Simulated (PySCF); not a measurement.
The same groups moved round the core (propene methyl). Isolated molecules, 0 K electronic values unless said otherwise. One relaxed conformer stands for each flexible species; it need not be the lowest. Strings in code marks are SMILES.

The brightest of the four lowest singlets (TDA) from two functionals at the same geometries (PBE0-D3(BJ)/def2-TZVP), both in PySCF: PBE-D3(BJ)/def2-TZVP and M06-2X/def2-TZVP. Excitations are Tamm–Dancoff values on a coarser integration grid. The basis has no diffuse functions, so Rydberg states are missing or too high.

```
species                         PBE-D3(BJ)/def2-TZVP (eV)
------------------------------  -------------------------
`C=C(C)C`                                            7.49
`C=CCC` (C–C–C–C torsion 120°)                       6.99
`C/C=C/C`                                            7.56
```

Task: What does M06-2X/def2-TZVP give for each?

Result: 
- `C=C(C)C`: 7.85
- `C=CCC` (C–C–C–C torsion 120°): 7.99
- `C/C=C/C`: 7.87
Over these rows, drawn at random from the members with no instability flagged (it was tested for open shells, ions and some series alone), PBE minus M06-2X: mean -0.56 eV, from -1.00 eV to -0.32 eV.
